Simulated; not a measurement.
For Zn3P2 (P4₂/nmc, No. 137), PBE-D3(BJ) (PAW) gives:

```
Quantity                Value
-------------------  --------
lattice parameter a   7.989 Å
lattice parameter c  11.265 Å
```

### Question
What does r²SCAN-D4 (PAW) give for the same quantities?

### Answer

- lattice constant a: 7.996 Å (grows by 0.1 %)
- lattice parameter c: 11.285 Å (rises by 0.2 %)

Changes are worked out from the printed values.

Unless a cell is named, each level is at its own relaxed cell.

Caveats: the relaxation could not lower the start's symmetry, so the cell can be a saddle point above a distorted one (PBE-D3(BJ), r²SCAN-D4). The program's density-functional and Hartree–Fock values are scalar-relativistic unless marked +SOC, with PAW data made under PBE.

The program is an electronic-structure code.
